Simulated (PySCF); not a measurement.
From one molecule to another.

First species: C₆H₉O₂ (charge +1).
SMILES: `C=C1[CH+]C[C@H](OC)O1`

Second species: chloroethene, C2H3Cl.
Numbering: `[CH2:1]=[CH:2][Cl:3]` (hydrogens: H4, H5 on C1; H6 on C2)

Levels: CAM-B3LYP/def2-SVPD for HOMO energy, LUMO energy, HOMO–LUMO gap, static isotropic polarisability and electronic spatial extent ⟨r²⟩ about the centre of nuclear charge; TDDFT CAM-B3LYP/def2-SVPD for lowest singlet excitation; TDA CAM-B3LYP/def2-SVPD for lowest triplet excitation (Tamm–Dancoff); GFN2-xTB for rotational constant A and rotational constant C. Geometries: GFN2-xTB. Each species is one conformer at its optimised geometry, gas phase, non-relativistic unless stated. Electronic properties by PySCF.

The conformers computed, where there is a choice (atom-mapped SMILES and torsion angles):
- `[CH2:1]=[C:2]1[CH+:3][CH2:4][C@H:5]([O:6][CH3:7])[O:8]1`: C4–C5–O6–C7 165°

Values for the first species:

* HOMO energy: -13.69 eV
* LUMO energy: -8.25 eV
* HOMO–LUMO gap: 5.44 eV
* Lowest singlet excitation: 2.87 eV
* Lowest triplet excitation (Tamm–Dancoff): 1.11 eV
* Static isotropic polarisability: 79.4 au
* Electronic spatial extent ⟨r²⟩ about the centre of nuclear charge: 976 bohr²
* Rotational constant A: 4.155 GHz
* Rotational constant C: 1.241 GHz

Estimate the same properties for the second species, and the change in each.

```tsv
property	first	second	second less first
HOMO energy	-13.69 eV	-8.97 eV	+4.72 eV
LUMO energy	-8.25 eV	0.82 eV	+9.07 eV
HOMO–LUMO gap	5.44 eV	9.79 eV	+4.35 eV
lowest singlet excitation	2.87 eV	6.90 eV	+4.03 eV
lowest triplet excitation (Tamm–Dancoff)	1.11 eV	4.23 eV	+3.12 eV
static isotropic polarisability	79.4 au	39.7 au	-39.7 au
electronic spatial extent ⟨r²⟩ about the centre of nuclear charge	976 bohr²	243 bohr²	-733 bohr²
rotational constant A	4.155 GHz	57.985 GHz	+53.830 GHz
rotational constant C	1.241 GHz	5.516 GHz	+4.275 GHz
```

On the first: The polarisability is 11.77 Å³ as a volume (1 au = 0.148185 Å³), or 1.32 au for each of the 60 electrons. S1 lies 2.57 eV below the HOMO–LUMO gap; its leading configuration is HOMO→LUMO, weight 0.94.

On the second: S1 lies 2.89 eV below the HOMO–LUMO gap; its leading configuration is HOMO→LUMO, weight 0.96. No computed singlet falls in the visible range (750 to 380 nm, 1.65 to 3.26 eV); S1 lies 3.64 eV above its blue end.

Run times: of two timed runs behind this (TDDFT CAM-B3LYP/def2-SVPD; inputs of 6 to 17 atoms), the shorter took 3.9 s of wall time and the longer 3.4 min, on one thread of Intel Xeon at 2.5 GHz (where recorded). Some hosts were shared with other jobs, which can slow a run.
